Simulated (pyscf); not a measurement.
`[CH4]` + `[CH2][F]` [doublet] -> `[CH3][CH2][F]` + `[H]` [doublet], a substitution at C (doublet surface; C–H broken, C–C formed). Structures and frequencies: ωB97X-D3(BJ)/def2-SVP in PySCF. Correlated levels are frozen-core, on RHF or UHF. ΔMP2 is the change of the MP2 total energy from the triple- to the quadruple-zeta basis. Energies in kcal/mol from the separated reactants.

Small-basis levels: PySCF, no dispersion term, spherical d functions. Open shells are spin-unrestricted. 

**Question.** In single points MP2/6-31G* puts the saddle at 67.3 kcal/mol and the reaction energy at +2.8 kcal/mol. Should these be trusted to within a few kcal/mol? Compare with CCSD(T)/def2-TZVPP + ΔMP2(QZVPP).

**Answer.** CCSD(T)/def2-TZVPP + ΔMP2(QZVPP) gives ΔE‡ = 62.3 kcal/mol and ΔE = +13.4 kcal/mol. MP2/6-31G* lies 5.0 kcal/mol over it in the barrier and 10.5 kcal/mol under it in the reaction energy, so on this step it does not hold to within 3.0 kcal/mol. CCSD(T)/def2-TZVPP + ΔMP2(QZVPP) has limits of its own. The same reactants have a lower exit, to H₃C–F + CH₃• (barrier +19.3 kcal/mol at ωB97M-D3(BJ)/def2-TZVP, against +60.5 kcal/mol here). This is the saddle that the search found; another between the same sides may lie lower. The angle at the attacked C is 84°: a side-on saddle, likely not the lowest. The CCSD(T) − MP2 part came from the unnamed code, without density fitting, on the same reference.
